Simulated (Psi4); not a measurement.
# H2S2 (SMILES SS) at M06-L/def2-TZVPP

What is the vertical ionisation energy of H2S2 at M06-L/def2-TZVPP? The job is set up through a QCSchema input.

The calculation is run with Psi4 1.11.

1 further run of the same task is left out (it didn't finish).

**1. The molecule**

H2S2: 4 atoms, total charge 0, spin state singlet. SMILES: `SS`. The shape is that of a PBE0-D4/def2-TZVP optimisation.

Bond lengths: S1–S2 2.046 Å, S1–H3 1.347 Å, S2–H4 1.347 Å. Angles: S1–S2–H4 98.6°, S2–S1–H3 98.6°.

**2. Energy and gradient at M06-L/def2-TZVPP**

File input.json:

```json
{
  "schema_name": "qcschema_input",
  "schema_version": 1,
  "molecule": {
    "schema_name": "qcschema_molecule",
    "schema_version": 2,
    "symbols": ["S", "S", "H", "H"],
    "geometry": [1.48245235, -1.49139075, 0.31499845, 0.11379931, 2.11944123, 0.12729195, -0.42598206, -2.55602466, 1.61926852, -1.17028849, 1.92799308, -2.06159672],
    "molecular_charge": 0,
    "molecular_multiplicity": 1,
    "fix_symmetry": "c1",
    "fix_com": true,
    "fix_orientation": true
  },
  "driver": "gradient",
  "model": {
    "method": "m06-l",
    "basis": "def2-TZVPP"
  },
  "keywords": {
    "puream": true,
    "e_convergence": 1e-09,
    "d_convergence": 1e-08,
    "scf_type": "pk",
    "dft_radial_points": 99,
    "dft_spherical_points": 590,
    "scf_properties": ["MAYER_INDICES", "LOWDIN_CHARGES", "QUADRUPOLE"]
  }
}
```

Launch:

```console
psi4 --qcschema input.json -n 1 --memory 2200MB
```

stdout:

```text
[...]
  Running in c1 symmetry.
[...]
  Nuclear repulsion =   85.443143548822519
[...]
  Multiplicity = 1
[...]
  Nalpha       = 17
  Nbeta        = 17
[...]
    Number of basis functions: 112
[...]
   @RKS iter   1:  -797.54236128906098   -1.11729e-01   4.25535e-03 DIIS/ADIIS
[...]
   @RKS iter  11:  -797.60181104945582   -1.13687e-12   2.33092e-09 DIIS
[...]
    Orbital Energies [Eh]
    ---------------------
    Doubly Occupied:
       1A    -88.555530     2A    -88.555529     3A     -7.915790
       4A     -7.915749     5A     -5.828297     6A     -5.828067
       7A     -5.823391     8A     -5.823346     9A     -5.815950
      10A     -5.815949    11A     -0.770083    12A     -0.634595
      13A     -0.428634    14A     -0.380307    15A     -0.333187
      16A     -0.239446    17A     -0.238518
[...]
  @RKS Final Energy:  -797.60181104945582
   => Energetics <=
    Nuclear Repulsion Energy =             85.4431435488225191
    One-Electron Energy =               -1271.4586246533870053
    Two-Electron Energy =                 440.5598484661049952
    DFT Exchange-Correlation Energy =     -52.1461784109962778
    Empirical Dispersion Energy =           0.0000000000000000
    VV10 Nonlocal Energy =                  0.0000000000000000
    Total Energy =                       -797.6018110494558186
[...]
 Multipole Moments:
 ------------------------------------------------------------------------------------
     Multipole            Electronic (a.u.)      Nuclear  (a.u.)        Total (a.u.)
 ------------------------------------------------------------------------------------
 L = 1.  Multiply by 2.5417464519 to convert [e a0] to [Debye]
 Dipole X            :        -24.3657402           23.9437560           -0.4219842
 Dipole Y            :         -9.5868065            9.4207761           -0.1660304
 Dipole Z            :         -6.7512443            6.6343182           -0.1169261
 Magnitude           :                                                    0.4683038
 L = 2.  Multiply by 1.3450342976 to convert [e a0^2] to [Debye ang]
 Quadrupole XX       :        -57.4625100           36.9208799          -20.5416301
 Quadrupole XY       :         32.5287186          -32.6830838           -0.1543652
[...]
  -Total Gradient:
     Atom            X                  Y                   Z
    ------   -----------------  -----------------  -----------------
       1        0.001944941045    -0.001043594300    -0.000960066688
       2        0.000116914185     0.001854465367     0.001534286691
       3       -0.001321232229    -0.000319825248     0.000716297879
       4       -0.000708621088    -0.000478472468    -0.001281393850
[...]
```

The result, in JSON:

```text
{
 "driver": "gradient",
 "model": {
  "method": "m06-l",
  "basis": "def2-TZVPP"
 },
 "success": true,
 "return_result": [0.0019449410446024384, -0.0010435942997585879, -0.0009600666878817332, 0.00011691418527214753, 0.0018544653667923738, 0.0015342866912976538, -0.0013212322288735645, -0.000319825248423139, 0.0007162978789158336, -0.000708621088322231, -0.00047847246816038955, -0.0012813938496988309],
 "properties": {
  "calcinfo_nbasis": 112,
  "calcinfo_nmo": 112,
  "calcinfo_nalpha": 17,
  "calcinfo_nbeta": 17,
  "calcinfo_natom": 4,
  "nuclear_repulsion_energy": 85.44314354882252,
  "return_energy": -797.6018110494558,
  "return_gradient": [0.0019449410446024384, -0.0010435942997585879, -0.0009600666878817332, 0.00011691418527214753, 0.0018544653667923738, 0.0015342866912976538, -0.0013212322288735645, -0.000319825248423139, 0.0007162978789158336, -0.000708621088322231, -0.00047847246816038955, -0.0012813938496988309],
  "scf_one_electron_energy": -1271.458624653387,
  "scf_two_electron_energy": 440.559848466105,
  "scf_xc_energy": -52.14617841099628,
  "scf_dipole_moment": [-0.4219842226025463, -0.1660303524193676, -0.11692613224591586],
  "scf_total_energy": -797.6018110494558,
  "scf_total_gradient": [0.0019449410446024384, -0.0010435942997585879, -0.0009600666878817332, 0.00011691418527214753, 0.0018544653667923738, 0.0015342866912976538, -0.0013212322288735645, -0.000319825248423139, 0.0007162978789158336, -0.000708621088322231, -0.00047847246816038955, -0.0012813938496988309],
  "scf_iterations": 11
 }
}
```

Wall time 19 s (1 thread of Intel Xeon 6975P-C (Granite Rapids), shared host); peak memory 0.87 GiB.

**3. The doublet cation: a single-point energy at UM06-L/def2-TZVPP**

File job.json:

```json
{
 "schema_name": "qcschema_input",
 "schema_version": 1,
 "molecule": {
  "schema_name": "qcschema_molecule",
  "schema_version": 2,
  "symbols": ["S", "S", "H", "H"],
  "geometry": [1.48245235, -1.49139075, 0.31499845, 0.11379931, 2.11944123, 0.12729195, -0.42598206, -2.55602466, 1.61926852, -1.17028849, 1.92799308, -2.06159672],
  "molecular_charge": 1,
  "molecular_multiplicity": 2,
  "fix_symmetry": "c1",
  "fix_com": true,
  "fix_orientation": true
 },
 "driver": "energy",
 "model": {
  "method": "m06-l",
  "basis": "def2-TZVPP"
 },
 "keywords": {
  "reference": "uks",
  "puream": true,
  "e_convergence": 1e-09,
  "d_convergence": 1e-08,
  "scf_type": "pk",
  "dft_radial_points": 99,
  "dft_spherical_points": 590,
  "maxiter": 100,
  "scf_properties": ["MAYER_INDICES", "WIBERG_LOWDIN_INDICES", "DIPOLE"]
 }
}
```

Launch:

```console
psi4 --qcschema job.json -n 1 --memory 2200MB
```

stdout:

```text
[...]
  Running in c1 symmetry.
[...]
  Nuclear repulsion =   85.443143548822519
[...]
  Multiplicity = 2
[...]
  Nalpha       = 17
  Nbeta        = 16
[...]
    Number of basis functions: 112
[...]
   @UKS iter   1:  -797.22153767547650    2.09095e-01   3.28155e-03 DIIS/ADIIS
[...]
   @UKS iter  18:  -797.23876152832895   -1.81899e-11   7.91181e-09 DIIS
[...]
   @S^2 Observed:                7.541308041E-01
[...]
    Orbital Energies [Eh]
    ---------------------
    Alpha Occupied:
       1A    -88.857419     2A    -88.857419     3A     -8.214231
       4A     -8.214190     5A     -6.125961     6A     -6.125707
       7A     -6.123134     8A     -6.123115     9A     -6.117900
      10A     -6.117859    11A     -1.059134    12A     -0.919218
      13A     -0.701044    14A     -0.658773    15A     -0.606410
      16A     -0.528485    17A     -0.517436
    Alpha Virtual:
      18A     -0.325250    19A     -0.238690    20A     -0.234751
      21A     -0.079873    22A     -0.069544    23A     -0.037479
      24A     -0.029941    25A     -0.011586    26A     -0.008835
[...]
  @UKS Final Energy:  -797.23876152832895
   => Energetics <=
    Nuclear Repulsion Energy =             85.4431435488225191
    One-Electron Energy =               -1261.6759795069924621
    Two-Electron Energy =                 430.8227243870310872
    DFT Exchange-Correlation Energy =     -51.8286499571900308
    Empirical Dispersion Energy =           0.0000000000000000
    VV10 Nonlocal Energy =                  0.0000000000000000
    Total Energy =                       -797.2387615283289506
[...]
 Multipole Moments:
 ------------------------------------------------------------------------------------
     Multipole            Electronic (a.u.)      Nuclear  (a.u.)        Total (a.u.)
 ------------------------------------------------------------------------------------
 L = 1.  Multiply by 2.5417464519 to convert [e a0] to [Debye]
 Dipole X            :        -23.8216897           23.9437560            0.1220663
 Dipole Y            :         -9.3727296            9.4207761            0.0480465
 Dipole Z            :         -6.6005028            6.6343182            0.0338154
 Magnitude           :                                                    0.1354700
[...]
```

The result, in JSON:

```text
{
 "driver": "energy",
 "model": {
  "method": "m06-l",
  "basis": "def2-TZVPP"
 },
 "success": true,
 "return_result": -797.238761528329,
 "properties": {
  "calcinfo_nbasis": 112,
  "calcinfo_nmo": 112,
  "calcinfo_nalpha": 17,
  "calcinfo_nbeta": 16,
  "calcinfo_natom": 4,
  "nuclear_repulsion_energy": 85.44314354882252,
  "return_energy": -797.238761528329,
  "scf_one_electron_energy": -1261.6759795069925,
  "scf_two_electron_energy": 430.8227243870311,
  "scf_xc_energy": -51.82864995719003,
  "scf_dipole_moment": [0.12206631601750928, 0.048046532726433, 0.03381536736953006],
  "scf_total_energy": -797.238761528329,
  "scf_iterations": 18
 }
}
```

Run time: 31 s. Hardware: 1 thread of Intel Xeon 6975P-C (Granite Rapids), shared host; peak memory 0.87 GiB.

**4. Outcome**

At M06-L/def2-TZVPP:

| quantity | value |
| --- | --- |
| singlet H2S2: total energy | -797.60181 Eh |
| singlet H2S2: dipole moment | 1.19 D |
| singlet H2S2: HOMO energy | -6.49 eV |
| singlet H2S2: LUMO energy | -1.55 eV |
| singlet H2S2: HOMO–LUMO gap | 4.94 eV |
| singlet H2S2: largest force on an atom | 0.124 eV/Å |
| doublet cation: total energy | -797.23876 Eh |
| doublet cation: HOMO energy (highest over α and β) | -13.34 eV |
| doublet cation: LUMO energy (lowest over α and β) | -13.19 eV |
| doublet cation: ⟨S²⟩ | 0.754 |
| vertical ionisation energy (to the doublet cation) | 9.879 eV |

**Reading.** The vertical ionisation energy comes to 9.88 eV (953 kJ/mol). −ε(HOMO) before ionisation, 6.49 eV, is 3.39 eV below this ionisation energy.
